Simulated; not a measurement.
# Width of the whole s-p valence band of zinc-blende BAs at several levels of theory

No measured value is used here.

```
level (code)            value (eV)  cell (Å³/atom)
----------------------  ----------  --------------
LDA                 15.39           13.63
BLYP                15.32           13.63
PBE                 15.40           13.63
PBEsol-D3(BJ)       15.71           13.23
r²SCAN+rVV10        16.19           13.61
PBE0                  ___           13.63
PBE0-D3(BJ)           ___           13.20
r²SCANh             16.75           13.60
Hartree–Fock          ___           13.63
```

Task: Complete the blanks.

Result: 
- PBE0, value (eV): 17.07
- PBE0-D3(BJ), value (eV): 17.38
- Hartree–Fock, value (eV): 21.49

Widths are read from band energies on the run's k points.  Values are at the measured cell; PBEsol-D3(BJ) at the level's own relaxed cell; r²SCAN+rVV10 at the level's own equilibrium cell; PBE0-D3(BJ) at the level's own equilibrium cell; r²SCANh at the level's own equilibrium cell. Cutoffs and k meshes differ between the levels. The program's density-functional and Hartree–Fock values are scalar-relativistic unless marked +SOC, with PAW data made under PBE.
